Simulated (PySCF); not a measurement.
Computed with PBE-D3(BJ)/def2-TZVP // B3LYP-D3(BJ)/def2-TZVP in PySCF. Isolated molecules, 0 K electronic values unless said otherwise. One relaxed conformer stands for a flexible species; it need not be the lowest. 

Reference species (SMILES): `C=CCO` (C–C–C–O torsion -128°, C–C–O–H torsion -169°) (neutral, multiplicity 1).

- HOMO = -6.13 eV
- HOMO–LUMO gap = 5.13 eV

Changed species: `CC(C)=O`.

**Question.** Predict the effect on the HOMO and HOMO–LUMO gap.

**Answer.** the HOMO goes up by 0.53 eV, to -5.60 eV; the HOMO–LUMO gap falls by 1.06 eV, to 4.07 eV.
